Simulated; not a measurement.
Input file:

```yaml
crystal:
  periodic: [false, false, false]
  atoms:
    - { symbol: Si, position_ang: [0.204737, 0.02873, -0.038522] }
    - { symbol: H, position_ang: [0.247559, -0.14465, 1.419543] }
    - { symbol: H, position_ang: [1.603521, 0.055443, -0.552039] }
    - { symbol: H, position_ang: [-0.44356, 1.313482, -0.396041] }
    - { symbol: H, position_ang: [-0.498028, -1.112989, -0.672978] }
    - { symbol: "N", position_ang: [-2.494136, -0.066038, 1.349601] }
    - { symbol: H, position_ang: [-2.605119, -0.695478, 0.560173] }
    - { symbol: H, position_ang: [-2.46699, 0.884939, 0.993675] }
    - { symbol: H, position_ang: [-1.580683, -0.26344, 1.791889] }
basis:
  gaussian: { orbitals: "6-31G*" }
hamiltonian:
  xc: b3lyp
  dispersion: d4
relax:
  f_tol: 0.03
  max_steps: 50
```

Launched with:

```bash
$ dft run input.yaml --threads 1 --pin off --max-ram 2048MiB --backend cpu --events-out ev --progress --plain --runs-dir out
```

Hardware: 1 thread of AMD EPYC 9R45 96-Core Processor (Zen 5), with other jobs on the host.

**Question.** Roughly how long does this run take, and how much memory?

**Answer.** 5 s, with a peak of 0.13 GiB, for 9 ionic steps.
